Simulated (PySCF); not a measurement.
**Functional benchmark on one molecule**

Molecule: SMILES C(C)PCC, C4H11P.

Molfile (atoms numbered from 1):
```
C4H11P
     RDKit          3D

 16 15  0  0  0  0  0  0  0  0999 V2000
    2.6083    0.2418   -0.4354 C   0  0  0  0  0  0  0  0  0  0  0  0
    1.2640   -0.4698   -0.3830 C   0  0  0  0  0  0  0  0  0  0  0  0
    0.0375    0.4096    0.7084 P   0  0  0  0  0  0  0  0  0  0  0  0
   -1.5225   -0.4973    0.2465 C   0  0  0  0  0  0  0  0  0  0  0  0
   -2.7709    0.1780    0.7958 C   0  0  0  0  0  0  0  0  0  0  0  0
    3.0313    0.3761    0.5724 H   0  0  0  0  0  0  0  0  0  0  0  0
    3.3379   -0.3268   -1.0322 H   0  0  0  0  0  0  0  0  0  0  0  0
    2.5163    1.2411   -0.8901 H   0  0  0  0  0  0  0  0  0  0  0  0
    0.8500   -0.6034   -1.3961 H   0  0  0  0  0  0  0  0  0  0  0  0
    1.3875   -1.4802    0.0433 H   0  0  0  0  0  0  0  0  0  0  0  0
   -0.1657    1.5435   -0.1430 H   0  0  0  0  0  0  0  0  0  0  0  0
   -1.4252   -1.5128    0.6674 H   0  0  0  0  0  0  0  0  0  0  0  0
   -1.5883   -0.6145   -0.8481 H   0  0  0  0  0  0  0  0  0  0  0  0
   -2.7231    0.2808    1.8912 H   0  0  0  0  0  0  0  0  0  0  0  0
   -2.8994    1.1880    0.3752 H   0  0  0  0  0  0  0  0  0  0  0  0
   -3.6764   -0.3989    0.5523 H   0  0  0  0  0  0  0  0  0  0  0  0
  1  2  1  0
  2  3  1  0
  3  4  1  0
  4  5  1  0
  1  6  1  0
  1  7  1  0
  1  8  1  0
  2  9  1  0
  2 10  1  0
  3 11  1  0
  4 12  1  0
  4 13  1  0
  5 14  1  0
  5 15  1  0
  5 16  1  0
M  END
```

Geometry PBE0-D3(BJ)/def2-SVP throughout; GIAO in PySCF 2.14, gas phase, one conformer, non-relativistic; equivalent atoms averaged; basis pcSseg-1.

Reference values (measured; E. Pretsch, P. Bühlmann, M. Badertscher, Structure Determination of Organic Compounds, 4th ed., Springer 2009): δ(P3) = -55.0 ppm vs 85 % H3PO4. Computed shifts are taken against H3PO4, calculated as an isolated molecule at each level.

**Question.** How do the functionals HF, LDA, PBE, BLYP, BP86, OPBE, KT2, KT3, B97-D, B3LYP, PBE0, mPW1PW91 perform against the reference? Times are CPU seconds on 1 thread of an Arm Neoverse V1, shared host; the GGAs took longer than the global hybrids here, which isn't the general rule, and the cause wasn't traced.

**Answer.** 
```
functional           kind     P3  abs. error P  core-s
        HF   Hartree–Fock  -67.2          12.2       6
       LDA            LDA  -75.3          20.3      15
       PBE            GGA  -66.5          11.5      18
      BLYP            GGA  -50.2           4.8      18
      BP86            GGA  -65.9          10.9      18
      OPBE            GGA  -73.4          18.4      19
       KT2            GGA  -67.8          12.8      18
       KT3            GGA  -58.2           3.2      19
     B97-D            GGA  -53.6           1.4      18
     B3LYP  global hybrid  -58.8           3.8      12
      PBE0  global hybrid  -75.6          20.6      12
  mPW1PW91  global hybrid  -74.3          19.3      12
```

For 31P the closest is B97-D (1.4 ppm) and the furthest PBE0 (20.6 ppm). One molecule is a small sample, and vibrational and solvent effects are absent from the calculation.
